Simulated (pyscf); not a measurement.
Structures and frequencies: ωB97X-D3(BJ)/def2-SVP in PySCF.

Problem. What are the homolytic bond dissociation enthalpies (298 K) of F–HfH(F)–F at ωB97M-D3(BJ)/def2-TZVP, weakest first?

Solution. H–Hf to [F–Hf(F)–F]• + H•: 78.2 kcal/mol; F–Hf to F• + [F–HfH–F]•: 161.3 kcal/mol. Ring and multiple bonds, and those that leave no two simple radicals, are not listed. The radicals are drawn with the spin at the cut bond; how far it spreads was not checked. Left out: the spin-orbit lowering of F. Open-shell species with a d-block atom are single-reference here; other states, and whether the spin sits on metal or ligand, were not checked. Elements past Kr carry the def2 core potentials, without spin-orbit coupling.
